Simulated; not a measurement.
The input, for the program:

```yaml
crystal:
  periodic: [false, false, false]
  atoms:
    - {symbol: Ge, position_ang: [0.084376, 0.005225, 2.100090]}
    - {symbol: P, position_ang: [-0.080498, 0.013599, -0.069856]}
    - {symbol: P, position_ang: [-0.003878, -0.018825, -2.030234]}
basis:
  gaussian: {orbitals: 6-31G}
magnetization: {spin_polarized: false, initial_magnetization: 2}
correlation: {active_space: {window: {electrons: 2, orbitals: 7}}}
```

```sh
$ dft run in.yaml --threads 1 --pin off --events-out ev --progress --plain --max-ram 2393MiB
```

Log:

```
530 factors; integrals over basis functions are off by at most 2.0e-4 eV
mean field evaluation 1: about -75003.2099 eV, gradient 9.4e0 eV
mean field evaluation 2: about -75003.2167 eV, gradient 9.4e0 eV
mean field evaluation 4: about -75003.8952 eV, gradient 1.8e0 eV
mean field evaluation 8: about -75003.9968 eV, gradient 7.3e-1 eV
mean field evaluation 16: about -75004.1026 eV, gradient 2.1e-3 eV
mean field evaluation 32: about -75002.0477 eV, gradient 6.9e0 eV
mean field evaluation 64: about -75003.9731 eV, gradient 1.1e-1 eV
mean field evaluation 96: about -75002.8624 eV, gradient 2.1e0 eV
mean field -75004.10258246 eV, -2756.3499302988 hartree, gradient 2.3e-6 eV, S^2 2.000000; 8 other end points of the search recorded, 0 dependent functions left out
reference -75004.10258246 eV, -2756.3499302988 hartree; 32, 30 occupied and 23, 25 virtual orbitals, 530 factors
state -75004.28657815 eV, -2756.3566920156 hartree
Total energy: -75004.28657815 eV, -2756.3566920156 hartree
```

Ran on 1 thread of Arm Neoverse V1, shared host: 17 s wall, 0.22 GiB peak host memory.
